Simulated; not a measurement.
Program: an electronic-structure code.

Input file:

```yaml
crystal:
  periodic: [false, false, false]
  atoms:
    - { symbol: B, position_ang: [0.0, 0.0, 0.017116] }
    - { symbol: Cl, position_ang: [0.0, 0.0, 1.755348] }
    - { symbol: H, position_ang: [1.060435, 0.0, -0.551232] }
    - { symbol: H, position_ang: [-1.060435, 0.0, -0.551232] }
basis:
  gaussian: { orbitals: def2-SVP }
hamiltonian:
  xc: pbe0
md:
  timestep: 1.0
  n_steps: 25
  ensemble: nvt_nose_hoover
  temperature: 30000.0
  initial_velocities: maxwell_boltzmann
  seed: 307844
```

Command:

```bash
$ dft run input.yaml --threads 1 --pin off --max-ram 2048MiB --backend cpu --events-out ev --progress --plain --runs-dir out
```

**Question.** What happens when this is run, and what is wrong with the input?

**Answer.** The starting temperature is far beyond what bonds survive. The program accepted the input, but its numbers aren't properties of this system. All steps were run.

```
md step     0: t =     0.00 fs  T = 30000.0 K  F+E_penalty+E_count = -13222.25171583 eV  E_kin = 7.755600 eV  conserved = -13214.49611589 eV  (23 SCF iters)
md step     1: t =     1.00 fs  T = 28509.3 K  F+E_penalty+E_count = -13221.81585172 eV  E_kin = 7.370230 eV  conserved = -13214.44563119 eV  (25 SCF iters)
md step     2: t =     2.00 fs  T = 25030.4 K  F+E_penalty+E_count = -13220.91865110 eV  E_kin = 6.470865 eV  conserved = -13214.44788134 eV  (25 SCF iters)
md step     3: t =     3.00 fs  T = 20215.9 K  F+E_penalty+E_count = -13219.66735792 eV  E_kin = 5.226209 eV  conserved = -13214.44151240 eV  (26 SCF iters)
md step     4: t =     4.00 fs  T = 14646.8 K  F+E_penalty+E_count = -13218.18866597 eV  E_kin = 3.786489 eV  conserved = -13214.40303432 eV  (27 SCF iters)
md step     5: t =     5.00 fs  T =  9767.2 K  F+E_penalty+E_count = -13216.91316464 eV  E_kin = 2.525017 eV  conserved = -13214.38966363 eV  (28 SCF iters)
md step     6: t =     6.00 fs  T =  6257.9 K  F+E_penalty+E_count = -13216.00796967 eV  E_kin = 1.617796 eV  conserved = -13214.39239574 eV  (29 SCF iters)
md step     7: t =     7.00 fs  T =  4018.0 K  F+E_penalty+E_count = -13215.43299382 eV  E_kin = 1.038732 eV  conserved = -13214.39714457 eV  (29 SCF iters)
md step     8: t =     8.00 fs  T =  2780.3 K  F+E_penalty+E_count = -13215.11603527 eV  E_kin = 0.718763 eV  conserved = -13214.40074446 eV  (28 SCF iters)
md step     9: t =     9.00 fs  T =  2313.9 K  F+E_penalty+E_count = -13214.99855012 eV  E_kin = 0.598186 eV  conserved = -13214.40439987 eV  (30 SCF iters)
md step    10: t =    10.00 fs  T =  2381.5 K  F+E_penalty+E_count = -13215.02038856 eV  E_kin = 0.615669 eV  conserved = -13214.40938997 eV  (30 SCF iters)
md step    11: t =    11.00 fs  T =  2693.6 K  F+E_penalty+E_count = -13215.10514144 eV  E_kin = 0.696340 eV  conserved = -13214.41428073 eV  (30 SCF iters)
md step    12: t =    12.00 fs  T =  3010.0 K  F+E_penalty+E_count = -13215.18548983 eV  E_kin = 0.778144 eV  conserved = -13214.41386960 eV  (29 SCF iters)
md step    13: t =    13.00 fs  T =  3360.5 K  F+E_penalty+E_count = -13215.26948214 eV  E_kin = 0.868752 eV  conserved = -13214.40856987 eV  (30 SCF iters)
md step    14: t =    14.00 fs  T =  3928.2 K  F+E_penalty+E_count = -13215.41749147 eV  E_kin = 1.015516 eV  conserved = -13214.41149139 eV  (30 SCF iters)
md step    15: t =    15.00 fs  T =  4540.3 K  F+E_penalty+E_count = -13215.58295239 eV  E_kin = 1.173751 eV  conserved = -13214.42085655 eV  (30 SCF iters)
md step    16: t =    16.00 fs  T =  4758.0 K  F+E_penalty+E_count = -13215.63866033 eV  E_kin = 1.230032 eV  conserved = -13214.42283884 eV  (28 SCF iters)
md step    17: t =    17.00 fs  T =  4442.9 K  F+E_penalty+E_count = -13215.54989729 eV  E_kin = 1.148567 eV  conserved = -13214.41826987 eV  (31 SCF iters)
md step    18: t =    18.00 fs  T =  3806.0 K  F+E_penalty+E_count = -13215.37759684 eV  E_kin = 0.983926 eV  conserved = -13214.41324274 eV  (30 SCF iters)
md step    19: t =    19.00 fs  T =  3125.8 K  F+E_penalty+E_count = -13215.19621104 eV  E_kin = 0.808087 eV  conserved = -13214.41006731 eV  (32 SCF iters)
md step    20: t =    20.00 fs  T =  2594.6 K  F+E_penalty+E_count = -13215.05531248 eV  E_kin = 0.670743 eV  conserved = -13214.40860525 eV  (31 SCF iters)
md step    21: t =    21.00 fs  T =  2304.2 K  F+E_penalty+E_count = -13214.97816714 eV  E_kin = 0.595687 eV  conserved = -13214.40842857 eV  (31 SCF iters)
md step    22: t =    22.00 fs  T =  2263.4 K  F+E_penalty+E_count = -13214.96690299 eV  E_kin = 0.585136 eV  conserved = -13214.40961283 eV  (30 SCF iters)
md step    23: t =    23.00 fs  T =  2392.4 K  F+E_penalty+E_count = -13215.00136314 eV  E_kin = 0.618489 eV  conserved = -13214.41277093 eV  (31 SCF iters)
md step    24: t =    24.00 fs  T =  2499.3 K  F+E_penalty+E_count = -13215.03188843 eV  E_kin = 0.646113 eV  conserved = -13214.41794694 eV  (30 SCF iters)
md step    25: t =    25.00 fs  T =  2539.5 K  F+E_penalty+E_count = -13215.01650538 eV  E_kin = 0.656516 eV  conserved = -13214.42011477 eV  (85 SCF iters)
Total energy: -13215.01652551 eV, -485.6428998525 hartree
Atom 0 at     0.202047    -0.132212    -0.132420 Å, force    -1.019249     0.821233     3.402340 eV/Å
Atom 1 at    -0.037303    -0.016012     1.772974 Å, force     1.087734    -1.367008    -1.387932 eV/Å
Atom 2 at     0.476585     0.577072    -1.043634 Å, force    -0.381335     0.468062    -0.370848 eV/Å
Atom 3 at    -1.331489     1.403911     0.924954 Å, force     0.312850     0.077713    -1.643559 eV/Å
Dipole moment:     0.160929    -0.101700    -0.191026 e Å
```

Time and hardware: the PBE0/def2-SVP dynamics run behind this (4 atoms in its input) needed 19 s of wall time on one thread of Arm Neoverse V1, with a peak memory of 0.08 GiB. The host was shared, and the program was a development build.
